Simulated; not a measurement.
Consider the substitution at a C–C bond: `FCCOCF` + NH₃ → `NCOCF` + `CF`.

Calculated with an electronic-structure code (gas phase, PBE0-D4/def2-TZVP geometries, no zero-point term in ΔE). CCSD(T)/CBS is the MP2 limit (def2-TZVPP, def2-QZVPP) plus CCSD(T) − MP2 in def2-TZVPP, frozen cores. This one scheme is used for every species. Functionals use def2-TZVPP. Each species was taken in one conformer, which may not be the lowest.

```tsv
level	ΔE (eV)
PBE0-D4	0.21
ωB97X-V	0.22
r2SCAN	0.22
CCSD/CBS(def2)	0.26
```

(1) What does CCSD(T)/CBS give? (An estimate is asked.)

Largest T1 diagnostic among the species: 0.011.

## Answers

(1) The calculation gave: +0.26 eV. The listed levels differ from it by -0.05, -0.04, -0.04, 0.00 eV.

In def2-TZVPP, CCSD(T) changes the Hartree–Fock value by +0.05 eV (the triples alone add +0.00 eV) and MP2 changes it by +0.06 eV.

CCSD(T)/CBS has its own doubt, a few kJ/mol and more with outer-core shells, so smaller differences from it don't rank the levels.

Wall-clock times of runs on species here: CCSD(T)/def2-TZVPP single point (4 runs), 1.5 s to 3.5 min each. They ran on 2 to 4 threads of various AMD EPYC and Intel Xeon processors (where recorded). Some shared hosts; development build.
